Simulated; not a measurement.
A run for the program: FCI/6-31G on BN, 2S+1 = 3, a point of a bond scan (R = 1.318 Å).

Input:
```yaml
crystal:
  periodic: [false, false, false]
  atoms:
    - {symbol: B, position_ang: [-0.00000000, -0.00000000, -0.76883392]}
    - {symbol: N, position_ang: [0.00000000, 0.00000000, 0.54916708]}
basis:
  gaussian:
    orbitals: 6-31G
magnetization: {spin_polarized: false, initial_magnetization: 2}
correlation: {method: fci, electrons: outside_noble_gas}
```

It printed:

```
WARN dft: RAYON_NUM_THREADS=1 ignored (pool sized by the plan → 1); use --threads N
Functional definition: HF
integrals: 0.00 GiB planned
404 factors; integrals over basis functions are off by at most 8.2e-8 eV
mean field: 0.04 GiB planned
mean field evaluation 1: about -2146.6809 eV, gradient 1.8e1 eV
mean field evaluation 2: about -2146.6841 eV, gradient 1.8e1 eV
mean field evaluation 4: about -2148.0733 eV, gradient 4.5e0 eV
mean field evaluation 8: about -2148.3864 eV, gradient 1.9e-1 eV
mean field evaluation 16: about -2147.2805 eV, gradient 1.4e-1 eV
mean field evaluation 32: about -2148.3870 eV, gradient 1.2e-6 eV
mean field -2148.38701514 eV, -78.9517665774 hartree, gradient 3.2e-6 eV, S^2 2.000000; 7 other end points of the search recorded, 0 dependent functions left out
mean field evaluation 64: about -2147.4072 eV, gradient 1.1e1 eV
mean field evaluation 96: about -2147.4947 eV, gradient 9.0e-1 eV
determinant -2148.38701514 eV, -78.9517665774 hartree, with singles and doubles -2152.28657593 eV, -79.0950727931 hartree
determinant -2147.28036947 eV, -78.9110980991 hartree, with singles and doubles -2150.41133394 eV, -79.0261589212 hartree
2 core orbitals not correlated
reference -2148.38701514 eV, -78.9517665774 hartree; 5, 3 occupied and 11, 13 virtual orbitals, 404 factors
configuration interaction: 0.28 GiB planned
state -2152.49816274 eV, -79.1028484651 hartree
Total energy: -2152.49816274 eV, -79.1028484651 hartree
```

The calculation finished and met its thresholds.

Cost: very roughly 9 core-seconds.
